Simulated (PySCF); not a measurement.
Input of a run (PBE0-D3(BJ)/def2-SVP geometry optimisation, gas phase (PySCF 2.14.0)), started from a GFN2-xTB structure with every atom displaced at random (by about 0.01 Å):
```
{"job": {"xc": "PBE0", "basis": "def2-SVP", "d3": "d3bj", "grid": 1, "shake": 0.01, "kind": "geom"}, "charge": 0, "multiplicity": 1}
C      1.576270    -0.399310    -0.249500
C      0.634680     0.794510    -0.231190
C     -0.681070     0.748240    -0.004330
F     -1.347450     1.906300    -0.022640
C     -1.525980    -0.449220     0.288340
F     -0.998590    -1.205110     1.307220
H      2.073090    -0.424680    -1.216380
H      2.333920    -0.253350     0.510370
H      1.025410    -1.299510    -0.060260
H      1.083400     1.764660    -0.401110
H     -1.627940    -1.102560    -0.565560
H     -2.506050    -0.108230     0.636020
```

Output (energies in Eh, forces in Eh/bohr):
```
step   0  E = -355.04475179  max force = 0.031800
step   1  E = -355.04796074  max force = 0.005041
step   2  E = -355.04794061  max force = 0.004929
step   3  E = -355.04809902  max force = 0.001268
step   4  E = -355.04811728  max force = 0.000396
step   5  E = -355.04812654  max force = 0.000644
step   6  E = -355.04814931  max force = 0.001000
step   7  E = -355.04821335  max force = 0.001722
step   8  E = -355.04831873  max force = 0.002040
step   9  E = -355.04840011  max force = 0.002071
step  10  E = -355.04847213  max force = 0.001011
step  11  E = -355.04874111  max force = 0.001636
step  12  E = -355.04843866  max force = 0.005274
step  13  E = -355.04890470  max force = 0.002356
step  14  E = -355.04897336  max force = 0.001512
step  15  E = -355.04907803  max force = 0.000575
step  16  E = -355.04911790  max force = 0.000714
step  17  E = -355.04912042  max force = 0.000385
optimisation converged
```

Q: Summarise the run.

A: The energy falls by 11.5 kJ/mol over 18 energy and gradient evaluations, the largest force component goes from 0.0318 to 3.8e-04 Eh/bohr, and the atoms move by 0.461 Å rms after alignment. The bond that changes most is C1–C2 (allylic carbon to alkene CH carbon), which shortens by 0.028 Å. Bonds longer at the end by more than 0.005 Å: 7 of 11; shorter: 3. Among the angles that change most is F4–C3–C5, from 114.5° to 107.9°. Among the dihedrals that turn most is F4–C3–C5–H11, from 111° to 57°. The energy rose by more than 1e-6 Eh at steps 2 and 12. The first step brought 73 % of the lowering.

Q: What are the final bond lengths?

A: C1–C2 1.492 Å, C2=C3 1.331 Å, C3–F4 1.346 Å, C3–C5 1.497 Å, C5–F6 1.364 Å, C1–H7 1.103 Å, C1–H8 1.102 Å, C1–H9 1.095 Å, C2–H10 1.096 Å, C5–H11 1.105 Å, C5–H12 1.105 Å. Numbering counts from 1 in the input's order; the species is `C/C=C(/F)CF`.

The run used 114 basis functions and 121 SCF cycles in all. On one thread, Arm Neoverse V2 (aarch64), no GPU, shared host with 32 logical CPUs at a one-minute load of 28, this took 74 s and 0.47 GiB of memory at its peak.

Stationary, but not proved a minimum. The numbers are those of one conformer.
